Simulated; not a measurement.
Input file:

```yaml
crystal:
  periodic: [false, false, false]
  atoms:
    - {symbol: Si, position_ang: [-1.768271, 0.000000, 0.000000]}
    - {symbol: H, position_ang: [-2.263143, 1.399708, 0.000000]}
    - {symbol: H, position_ang: [-2.263143, -0.699854, 1.212183]}
    - {symbol: H, position_ang: [-2.263143, -0.699854, -1.212182]}
    - {symbol: H, position_ang: [0.200729, 0.000000, 0.000000]}
    - {symbol: Si, position_ang: [2.004729, 0.000000, 0.000000]}
basis:
  gaussian: {orbitals: cc-pVDZ}
magnetization: {spin_polarized: true, initial_magnetization: 2}
correlation: {method: bccd, electrons: outside_noble_gas}
output: {forces: true}
```

```sh
$ dft run in.yaml --threads 1 --pin off --events-out ev --progress --plain --max-ram 2393MiB
```

The program prints:

```
540 factors; integrals over basis functions are off by at most 1.8e-3 eV
mean field evaluation 1: about -15782.3819 eV, gradient 8.4e0 eV
mean field evaluation 2: about -15782.3838 eV, gradient 8.4e0 eV
mean field evaluation 4: about -15783.5453 eV, gradient 1.4e0 eV
mean field evaluation 8: about -15783.5955 eV, gradient 1.9e-3 eV
mean field evaluation 16: about -15783.5955 eV, gradient 3.9e-4 eV
mean field evaluation 32: about -15783.9392 eV, gradient 1.1e-3 eV
mean field evaluation 64: about -15783.9384 eV, gradient 1.2e-1 eV
mean field evaluation 96: about -15783.5955 eV, gradient 2.9e-5 eV
mean field evaluation 128: about -15783.9380 eV, gradient 1.6e-1 eV
mean field evaluation 160: about -15783.9353 eV, gradient 1.2e-1 eV
mean field -15783.93921280 eV, -580.0490673321 hartree, gradient 2.8e-6 eV, S^2 2.031763; 10 other end points of the search recorded, 0 dependent functions left out
determinant -15783.93921280 eV, -580.0490673321 hartree, with singles and doubles -15789.95831695 eV, -580.2702653298 hartree
determinant -15783.59545447 eV, -580.0364344466 hartree, with singles and doubles -15789.63209659 eV, -580.2582769525 hartree
determinant -15783.93921280 eV, -580.0490673321 hartree, with singles and doubles -15789.95817234 eV, -580.2702600155 hartree
determinant -15783.59545447 eV, -580.0364344466 hartree, with singles and doubles -15789.63208828 eV, -580.2582766471 hartree
10 core orbitals not correlated: weight in the atoms' cores, before any rotation towards them, 1.000 or more for the frozen orbitals, at most 0.000 for the correlated occupied ones
reference -15783.93921280 eV, -580.0490673321 hartree; 7, 5 occupied and 39, 41 virtual orbitals, 540 factors
second order -4.68637268 eV of doubles, -0.00000000 eV of singles
cycle   1  -6.01375216 eV  change    5.2e-3 eV  update   5.7e-3
cycle   2  -6.01208946 eV  change    1.7e-3 eV  update   1.4e-3
cycle   3  -6.01142128 eV  change    6.7e-4 eV  update   7.8e-4
cycle   4  -6.01134284 eV  change    7.8e-5 eV  update   3.4e-4
cycle   5  -6.01144443 eV  change   -1.0e-4 eV  update   1.4e-4
cycle   6  -6.01144736 eV  change   -2.9e-6 eV  update   7.9e-5
cycle   7  -6.01145364 eV  change   -6.3e-6 eV  update   4.7e-5
cycle   8  -6.01146392 eV  change   -1.0e-5 eV  update   2.3e-5
cycle   9  -6.01146284 eV  change    1.1e-6 eV  update   1.1e-5
cycle  10  -6.01145959 eV  change    3.3e-6 eV  update   4.3e-6
cycle  11  -6.01145869 eV  change    9.0e-7 eV  update   1.5e-6
cycle  12  -6.01145836 eV  change    3.3e-7 eV  update   6.1e-7
cycle  13  -6.01145831 eV  change    4.7e-8 eV  update   2.8e-7
the calculation of the forces begins
Total energy: -15789.95067111 eV, -580.2699843504 hartree
Atom 0 at    -1.768271     0.000000     0.000000 Å, force     1.982274     0.000002    -0.000000 eV/Å
Atom 1 at    -2.263143     1.399708     0.000000 Å, force     0.290008     0.094733     0.000000 eV/Å
Atom 2 at    -2.263143    -0.699854     1.212183 Å, force     0.290008    -0.047367     0.082043 eV/Å
Atom 3 at    -2.263143    -0.699854    -1.212182 Å, force     0.290008    -0.047367    -0.082043 eV/Å
Atom 4 at     0.200729     0.000000     0.000000 Å, force    -3.020779     0.000000     0.000000 eV/Å
Atom 5 at     2.004729     0.000000     0.000000 Å, force     0.168481    -0.000000    -0.000000 eV/Å
Dipole moment:    -0.711476     0.000000     0.000000 e Å
```

Forces (eV/Å):
```
Si   1.982  0.000  0.000
H    0.290  0.095  0.000
H    0.290 -0.047  0.082
H    0.290 -0.047 -0.082
H   -3.021  0.000  0.000
Si   0.168  0.000  0.000
```

Ran on 1 thread of Arm Neoverse V2, shared host: 11 s wall, 0.24 GiB peak host memory.
